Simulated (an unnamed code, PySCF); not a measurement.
Pair of molecules: CH4O (SMILES CO) (first 6 atoms) with CH4O (SMILES CO); geometry from B3LYP-D3(BJ)/def2-TZVP.
(charge 0, multiplicity 1):
```csv
atom,x (Å),y (Å),z (Å)
C,0.3047,-0.5928,-0.1516
O,-0.6332,0.2390,0.5350
H,0.0647,-1.6530,-0.0359
H,1.2762,-0.4058,0.3010
H,0.3547,-0.3419,-1.2145
H,-1.5125,0.0886,0.1731
C,0.4915,0.4928,3.9203
O,-0.1988,-0.5359,3.2376
H,1.4013,0.8060,3.3928
H,0.7828,0.1021,4.8957
H,-0.1349,1.3790,4.0801
H,-0.4490,-0.2069,2.3593
```

```tsv
level	interaction energy (kcal/mol)	minus MP2/CBS(aug-cc-pVDZ, aug-cc-pVTZ) + ΔCCSD(T)/aug-cc-pVDZ	cost
r2SCAN/def2-TZVPPD	-5.67	0.01	×2
r2SCAN-D4/def2-TZVPPD	-6.04	-0.36	×2
B97M-V/def2-TZVPPD	-5.61	0.06	×3
B3LYP/3-21G (no counterpoise)	-12.73	-7.06	-
B3LYP-D3(BJ)/def2-TZVPPD	-5.95	-0.27	×1
B3LYP-D4/def2-TZVPPD	-5.94	-0.27	×1
PBE0/def2-TZVPPD	-5.13	0.55	×1
PBE0-D4/def2-TZVPPD	-6.02	-0.35	×1
wB97M-V/def2-TZVPPD	-5.74	-0.06	×3
MP2/6-31G* (no counterpoise)	-7.91	-2.24	-
MP2/aug-cc-pVDZ	-5.18	0.49	-
MP2/CBS(aug-cc-pVDZ, aug-cc-pVTZ)	-5.77	-0.09	-
CCSD/aug-cc-pVDZ	-4.76	0.92	-
MP2/CBS(aug-cc-pVDZ, aug-cc-pVTZ) + ΔCCSD(T)/aug-cc-pVDZ	-5.68	0.00	×10
```

 The comparison column counts from a level with limits of its own.

The rows run from -12.73 (B3LYP/3-21G (no counterpoise)) to -4.76 kcal/mol (CCSD/aug-cc-pVDZ). The dispersion term adds -0.37 in r2SCAN-D4, -0.89 in PBE0-D4. The 4 functionals in def2-TZVPPD without D3 or D4 span 0.61, from wB97M-V to PBE0.

Interaction energies are E(AB) − E(A) − E(B) at the monomers' geometry in the complex; basis-set methods are counterpoise corrected. Rows marked so take none.

Correlated levels freeze the cores. CBS(a, b) extrapolates the correlation energy as X⁻³ and adds the Hartree–Fock energy of set b. Rows in 3-21G, 6-31G* carry no dispersion term and start afresh at each structure (6-31G* with six Cartesian d functions). MP2/6-31G* freezes PySCF's default core.

Run with the unnamed code (Gaussian orbitals); PySCF for 3-21G rows, 6-31G* rows, the dispersion terms.

Costs are rough ratios of core time to PBE/def2-TZVPPD (about 11 s over the structures, on one shared machine); a dash marks a level with no comparable run of its own.

The unnamed code is an electronic-structure program.
